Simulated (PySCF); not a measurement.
Cost against size for one kind of job: PySCF 2.14.0, density-fitted response routines, GIAO PBE0/pcSseg-1 NMR shielding, non-relativistic, gas phase; work: shieldings, ring-centre shieldings, charges and field gradients. Hardware: one thread, x86-64 server, shared host. Other jobs ran on the host; a repeat could differ by tens of per cent or more.

```tsv
species (SMILES)	atoms	electrons	basis functions	SCF cycles	wall time
Cn1cnnc1Cl	11	60	146	14	24 s
Cc1ccccc1F	15	58	171	13	28 s
FCc1ccccc1	15	58	171	14	39 s
C[O+]1[GaH2-][O+](C)[GaH-]1[F]	16	108	212	12	59 s
[PH2][GeH2][c]1ccccc1	17	92	212	12	?
O=S(=O)([O-])c1cc([O][GeH3])cs1	16	126	250	13	51 s
```

Q: Estimate the withheld figures.

A: `[PH2][GeH2][c]1ccccc1`: 25 s.

Q: Which species took longest, and how many times the shortest run?

A: `C[O+]1[GaH2-][O+](C)[GaH-]1[F]`, at 59 s: about 2.5 times the shortest (24 s).

---

Cost against size for one kind of job: GIAO PBE0/pcSseg-1 NMR shielding, non-relativistic, gas phase (PySCF 2.14.0, density-fitted response routines); work: shieldings, ring-centre shieldings, charges and field gradients. Hardware: one thread, Arm Neoverse N1 (aarch64) (shared host). Times come from a shared host and carry two figures at best.

```tsv
species (SMILES)	atoms	electrons	basis functions	SCF cycles	wall time
CCO[C@H]1C[SiH2]1	16	56	159	14	?
CNP1CC[C@H]1C	19	64	186	13	50 s
O=C1OCC=C1[SiH2][SiH2]F	16	84	202	14	66 s
C=CCBNB1SC=CS1	19	88	229	14	?
FC(F)O[C@H]1CCC[SiH2]C1	22	88	237	14	?
```

Estimate the withheld figures.

`CCO[C@H]1C[SiH2]1`: 36 s; `C=CCBNB1SC=CS1`: 87 s; `FC(F)O[C@H]1CCC[SiH2]C1`: 1.7 min.

Which species took longest, and how many times the shortest run?

`FC(F)O[C@H]1CCC[SiH2]C1`, at 1.7 min: about 2.8 times the shortest (36 s).

---

Cost against size for one kind of job: PySCF 2.14.0, delta-SCF UKS SCAN, pcX-2 on the ionised atom, pcseg-1 elsewhere, spin-free X2C. Hardware: one thread, Arm Neoverse V2, no GPU, on a shared host. The host was shared with other jobs, so the times are rough.

```tsv
species (SMILES)	atoms	electrons	basis functions	SCF cycles	core holes	wall time
Fc1c[n-]cn1	8	44	125	110	6	26 s
C1SCSCS1	12	72	168	48	3	21 s
CCP(C)P	15	58	170	102	7	71 s
C=[CH][Ge@H]([CH3])[CH2]Cl	15	82	188	107	6	?
CCOCCC(F)(F)F	18	74	202	121	7	1.8 min
CS(=O)(=O)c1cccs1	15	84	206	201	10	2.0 min
```

Problem. Estimate the withheld figures.

Solution. `C=[CH][Ge@H]([CH3])[CH2]Cl`: 59 s.
